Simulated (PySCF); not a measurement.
Unknown: peak-picked proton spectrum

Formula C₅H₇N. The spectrum was simulated from the full spin Hamiltonian at 700 MHz with 0.6 Hz Lorentzian lines, from shifts rounded to 0.01 ppm and J to 0.1 Hz, couplings under 1 Hz left out.

```csv
region,integral (H),ppm,Hz,height
1,2,6.843,4790.3,18
1,,6.840,4788.1,20
1,,6.837,4785.7,18
2,2,6.413,4489.3,18
2,,6.410,4486.9,20
2,,6.407,4484.7,18
3,3,3.510,2457.0,100
```

$^{13}$C{$^{1}$H} NMR (computed): δ 131.4, 116.6, 35.0.

Gas phase, non-relativistic, one averaged value for each set of equivalent atoms, a single conformation. Geometry from PBE0-D3(BJ)/def2-SVP; J: B3LYP/pcJ-1 (spin–dipole term only in couplings to heteroatoms); shielding tensors at HF/pcSseg-2 (GIAO); PySCF.

Chemical shifts δ = σref − σ; TMS for $^{1}$H (σ = 31.68 ppm), $^{13}$C (σ = 191.47 ppm), all at this level.

(1) Analyse the multiplets.

(2) What is the compound?

## Answers

(1) $^{1}$H NMR (700 MHz, computed): δ 6.84 (m, 2H), 6.41 (m, 2H), 3.51 (s, 3H). These are first-order names from the parameters used; overlap and second-order distortion can hide them in the list.

(2) N-Methylpyrrole.

Atom-mapped SMILES (the numbers label the heavy atoms): `[CH3:1][n:2]1[cH:3][cH:4][cH:5][cH:6]1`. Hydrogens are named by the atom that carries them.

1. δ 6.84: H(C3)/H(C6), hydrogen on an aromatic CH next to a ring nitrogen, coupled to H(C4)/H(C5) (3.2 Hz), H(C4)/H(C5) (1.4 Hz).
2. δ 6.41: H(C4)/H(C5), hydrogen on an aromatic CH, coupled to H(C3)/H(C6) (3.2 Hz), H(C3)/H(C6) (1.4 Hz).
3. δ 3.51: H(C1), hydrogen on a methyl carbon bonded to N.

The shifts were computed for this structure.

Multiplet labels drop couplings under 1 Hz and merge nearly equal ones. Couplings among chemically equivalent protons are left out too, so labels in AA′BB′ or AA′XX′ sets are apparent multiplicities. Unscaled 3J(H,H) at this level run about 10 % above measured values. Shifts are as computed, not scaled to solution data. Of 1211 compounds with measured shifts, 218 miss one by over three times the rms of a fit or turn the order of signals round; such compounds aren't used in these exercises.

Wall-clock times with 13 atoms in the input: HF/pcSseg-2 NMR shielding, 32 s; B3LYP/pcJ-1 indirect spin-spin coupling, 39 s. They ran on one thread (processor not recorded). The times give a sense of scale, and aren't a controlled comparison.
